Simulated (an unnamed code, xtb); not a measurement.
BH4LiS: which of two structures lies lower

Structure X is a singlet given by its coordinates and structure Y is a singlet given by its coordinates. Both are isolated molecules in the gas phase, relaxed with BLYP-D3(BJ)/def2-SVP.

X (Å):

```tsv
atom	x (Å)	y (Å)	z (Å)
B	-0.0426	-0.9998	-0.2287
Li	-1.0320	-0.0925	1.2889
S	-0.6949	0.8156	-0.8098
H	0.5880	-0.8207	0.8410
H	-1.1221	-1.5558	0.0718
H	0.5975	-1.6054	-1.0601
H	0.4514	1.5291	-0.6129
```

Close contacts (Å): B1–Li2 2.03, B1–S3 2.01, Li2–S3 2.31, B1–H4 1.25, B1–H5 1.25, B1–H6 1.21, Li2–H4 1.83, Li2–H5 1.91, S3–H7 1.36.

Y (Å):

```xyz
7

B    -0.0164    0.6207    1.4632
Li    0.0943   -0.4277   -0.4440
S    -0.4791    1.6121    0.0889
H     0.0122    0.9519    2.6290
H     0.3378   -0.5847    1.2870
H     0.3288   -1.7444   -1.9637
H     0.0895   -1.0950   -2.3026
```

Close contacts (Å): B1–Li2 2.18, B1–S3 1.76, Li2–S3 2.18, B1–H4 1.21, B1–H5 1.27, Li2–H5 1.76, Li2–H6 2.02, Li2–H7 1.97, H6–H7 0.77.

Estimate which is lower in electronic energy at CCSD(T)/def2-TZVPP, and by roughly how much.

The CCSD(T)/def2-TZVPP calculation puts structure X lower, by 44.5 kJ/mol.

The same difference at several levels:

```json
{"level": "BLYP-D3(BJ)/def2-SVP", "geometry": "BLYP-D3(BJ)/def2-SVP", "E(Y) − E(X) (kJ/mol)": "+34.1", "departure from the last row (kJ/mol)": "−10.4", "job, with rough time for the two": "optimisation, 62 s"}
{"level": "HF/def2-TZVPP", "geometry": "BLYP-D3(BJ)/def2-SVP", "E(Y) − E(X) (kJ/mol)": "+32.6", "departure from the last row (kJ/mol)": "−11.9", "job, with rough time for the two": "part of the CCSD(T) run"}
{"level": "MP2/def2-TZVPP", "geometry": "BLYP-D3(BJ)/def2-SVP", "E(Y) − E(X) (kJ/mol)": "+42.4", "departure from the last row (kJ/mol)": "−2.1", "job, with rough time for the two": "part of the CCSD(T) run"}
{"level": "CCSD(T)/def2-TZVPP", "geometry": "BLYP-D3(BJ)/def2-SVP", "E(Y) − E(X) (kJ/mol)": "+44.5", "departure from the last row (kJ/mol)": "", "job, with rough time for the two": "single point, 38 s"}
```

None of the levels shown reverses the order. The largest departure from CCSD(T)/def2-TZVPP is that of HF/def2-TZVPP, 11.9 kJ/mol. Levels run at GFN2-xTB geometries aren't shown.

With harmonic frequencies from BLYP-D3(BJ)/def2-SVP (ideal gas, rigid rotor, one conformer each, 298.15 K, 1 atm): on the last row, ΔE + ΔZPE = +32.5, ΔH = +37.2, ΔG = +24.5 kJ/mol.

The correlated steps freeze 6 core orbitals; the last core shell of Li is correlated, in a basis made for valence electrons. Mirror images aren't counted in ΔG. Codes used: unnamed code; the last row on 1 thread of Arm Neoverse V1 on a shared host.
